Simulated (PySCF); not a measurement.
A species of formula C3H7N has this rotational fingerprint, computed with PySCF 2.14.0, PBE0-D3(BJ)/def2-SVP geometry optimisation, gas phase:

```
Rotational constants : A = 25981, B = 4237, C = 4104 MHz
Dipole components    : |μa| = 0.45 D, |μb| = 0.85 D, |μc| = 0.88 D
Inertial defect      : -15.60 u·Å²
κ                    : -0.99
```

**Question.** Which structure is it? (One computed conformer of each.)
A. `[CH2:1]=[CH:2][CH2:3][NH2:4]` with C1–C2–C3–N4 128°, C2–C3–N4–H -68° and 174°
B. `[H]/[N:4]=[CH:3]\[CH2:2][CH3:1]` with C1–C2–C3–N4 122°
C. `CC(C)=N` (2-propanimine)
D. `C/C=N\C`
E. azetidine (`C1CNC1`)
F. `CN1CC1`

**Answer.** A. It is C=CCN, a near-prolate asymmetric top, point group C1. The candidates at the same level (rigid rotor, commonest isotopes):

```csv
SMILES,A (MHz),B (MHz),C (MHz),μa (D),μb (D),μc (D),Δ (u·Å²),point group,rotor
C/C=N\C,16818,5827,4576,1.35,1.64,0.00,-6.33,near Cs,asymmetric top
[H]/N=C\CC,24129,4259,4136,2.28,1.00,0.09,-17.41,C1,near-prolate asymmetric top
C1CNC1,11590,11535,6691,0.27,0.00,1.13,-11.89,Cs,near-oblate asymmetric top
CN1CC1,16789,7251,6144,0.03,0.00,1.18,-17.54,Cs,asymmetric top
CC(C)=N,9741,8520,4818,1.38,1.90,0.00,-6.30,Cs,asymmetric top
C=CCN,25981,4237,4104,0.45,0.85,0.88,-15.60,C1,near-prolate asymmetric top
```

`[H]/N=C\CC` has A 7 % too low; `CN1CC1` has B 71 % too high; `CC(C)=N` has B 101 % too high; `C/C=N\C` has B 38 % too high; `C1CNC1` has B 172 % too high. No structure here is proved a minimum.

Cost: 6 timed runs behind this (PBE0-D3(BJ)/def2-SVP geometry optimisation; inputs of 11 atoms) took 6.5 to 40 s of wall time each (median 24 s), on one thread of various Arm Neoverse and Intel Xeon processors (where recorded). Some hosts were shared, so the times are rough.
